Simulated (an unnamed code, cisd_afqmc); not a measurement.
Species: CH$_{3}$Cl, charge 0, singlet. CH3Cl (chloromethane, SMILES CCl).
B3LYP-D3(BJ)/def2-TZVP minimum from the unnamed code:
```xyz
5

C      0.0082     0.0133    -1.1337
Cl    -0.0048    -0.0077     0.6605
H      0.0175     1.0478    -1.4634
H      0.8997    -0.5040    -1.4752
H     -0.8852    -0.4920    -1.4879
```

Atomisation energy term by term, kcal/mol (programs: unnamed code, cisd_afqmc). Open shells are spin-unrestricted; no spin-orbit coupling. Correlated methods leave the cores frozen. Rows without X2C or -DK are non-relativistic. AFQMC/CISD: phaseless, guided by CISD from CCSD amplitudes; bars are statistical, one sigma. Outlying blocks are dropped, and bars are widened where a walk drifts. Over all cases where full CI ran beside it in this data, AFQMC minus full CI had a median of +0.1 mEh and passed +0.4 mEh in a tenth of the cases. CBS(X,Y): correlation extrapolated as X^-3, Hartree-Fock from the larger set (Q,5: extrapolated as (X+1)exp(-9√X)). A bracket is a step between two methods taken in the basis named. 'core' is core correlation in cc-pwCVTZ (1s frozen past Ne), 'X2C' scalar relativity in cc-pVTZ-DK, both at CCSD(T). For partners of very few electrons the exact lower level stands in for a higher one.

```json
[
 {"term": "Hartree-Fock", "basis": "CBS(cc-pV(Q+d)Z,cc-pV(5+d)Z)", "kcal/mol": "296.87"},
 {"term": "CCSD correlation", "basis": "CBS(cc-pV(Q+d)Z,cc-pV(5+d)Z)", "kcal/mol": "92.69"},
 {"term": "(T)", "basis": "CBS(cc-pV(Q+d)Z,cc-pV(5+d)Z)", "kcal/mol": "5.53"},
 {"term": "CCSDT(Q) - CCSD(T)", "basis": "cc-pV(T+d)Z", "kcal/mol": "0.00"},
 {"term": "core correlation", "basis": "cc-pwCVTZ", "kcal/mol": "1.26"},
 {"term": "scalar relativity", "basis": "X2C, cc-pVTZ-DK", "kcal/mol": "-0.41"},
 {"term": "minus zero-point energy", "basis": "B3LYP-D3(BJ)/def2-TZVP, harmonic", "kcal/mol": "-23.62"},
 {"term": "sum: D0", "basis": "", "kcal/mol": "372.3"}
]
```

The step beyond CCSD(T) by other levels: AFQMC/CISD in cc-pV(D+d)Z 0.69 ± 0.20; CCSDT(Q) in cc-pV(D+d)Z 0.23; AFQMC/CISD in cc-pV(T+d)Z 0.62 ± 0.27 kcal/mol.
